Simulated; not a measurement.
Chalcopyrite AgAlS2, treated with HSE06 (PAW).

The input as run:

Input:
```yaml
crystal:
  lattice:
    - [-2.8696087144, 2.8696087144, 5.195798688]
    - [2.8696087144, -2.8696087144, 5.195798688]
    - [2.8696087144, 2.8696087144, -5.195798688]
  atoms:
    - { symbol: Al, position: [0.5, 0.5, 0.0] }
    - { symbol: Al, position: [0.25, 0.75, 0.5] }
    - { symbol: Ag, position: [0.0, 0.0, 0.0] }
    - { symbol: Ag, position: [0.75, 0.25, 0.5] }
    - { symbol: S, position: [0.875, 0.8284582037, 0.4534582037] }
    - { symbol: S, position: [0.1715417963, 0.625, 0.0465417963] }
    - { symbol: S, position: [0.375, 0.4215417963, 0.5465417963] }
    - { symbol: S, position: [0.5784582037, 0.125, 0.9534582037] }
basis:
  ecutwfc: 460
  ecutrho_ratio: 4
  xc_grid: 2
kpoints:
  mp_grid: { grid: [6, 6, 6] }
  band_path: { path: [[0, 0, 0], [0.286458, -0.291667, 0.291667]], npoints: 1 }
hamiltonian:
  xc: hse06
  dispersion: none
  pseudopotentials: { kind: paw }
scf:
  occupations: { method: fermi_dirac, width: 0.01 }
  convergence: { dr2_threshold: 0.0000000008 }
output:
  forces: true
  stress: true
  eigenvalues: true
  write_bands: true
```

From the output:

```
WARN output.stress: scf.exx.energy_threshold = 1e-6 eV is looser than the 8e-8 eV advised for a stress under a hybrid functional (1e-8 eV for each atom of the …
Crystal: 8 atoms, lattice volume = 171.142 Å³
Basis set: ecut = 460 eV, 3819 PW (Γ), exchange–correlation on 96×96×96 points (8 copies of the dense FFT grid, shifted against one another)
Bands: 42, of which v1, the nominal top of the filled ones, is band 34 counted from 1 (33 counted from 0)
Symmetry: 8 space group operations
Space group: I-42d (ITA 122), of the structure as read, at distance tolerance 5.6e-5 Å
k-points: 30 of 216 (time reversal used)
SCF iter   1: F=—  HF=-19870.465524 eV  |F-HF|=—  |Δ(HF+E_count)|=         —  Δρ=1.27e-3  dr2=1.69e-3
SCF iter   2: F=—  HF=-19870.465447 eV  |F-HF|=—  |Δ(HF+E_count)|=   7.66e-5  Δρ=5.50e-4  dr2=4.88e-4
  ...
Crystal: 8 atoms, lattice volume = 171.142 Å³
Initial density: handed on by an earlier stage of this run
Crystal: 8 atoms, lattice volume = 171.142 Å³
SCF iter   4: F=—  HF=-19880.645050 eV  |F-HF|=—  |Δ(HF+E_count)|=   1.50e-7  Δρ=1.43e-6  dr2=4.00e-9
SCF iter   5: F=-19880.645050 eV  HF=-19880.645050 eV  |F-HF|=2.91e-11  |Δ(HF+E_count)|=   1.00e-9  Δρ=3.10e-7  dr2=7.30e-10
SCF 3 converged in 5 iterations: F = -19880.645050 eV  dr2 = 7.30e-10
Free energy (F): -19880.645051 eV
Internal energy: -19880.645051 eV  (E = F + TS)
E sigma→0 (E₀):  -19880.645051 eV
Fermi energy:    7.067958 eV
--- Forces (eV/Å), atoms counted from 1 ---
  atom   1  Al     0.00000000    -0.00000000    -0.00000000
  atom   2  Al     0.00000000     0.00000000    -0.00000000
  atom   3  Ag     0.00000000     0.00000000    -0.00000000
  atom   4  Ag     0.00000000    -0.00000000    -0.00000000
  atom   5  S     -0.00260885     0.00000000    -0.00000000
  atom   6  S      0.00000000     0.00260885     0.00000000
  atom   7  S      0.00260885     0.00000000     0.00000000
  atom   8  S     -0.00000000    -0.00260885    -0.00000000
--- Stress (GPa, compression-positive) ---
        0.023118       0.000000       0.000000
        0.000000       0.023118       0.000000
        0.000000       0.000000       0.003978
  P = ⅓ Tr σ = 0.0167 GPa (0.167 kbar)
```

The PAW data were made under PBE.
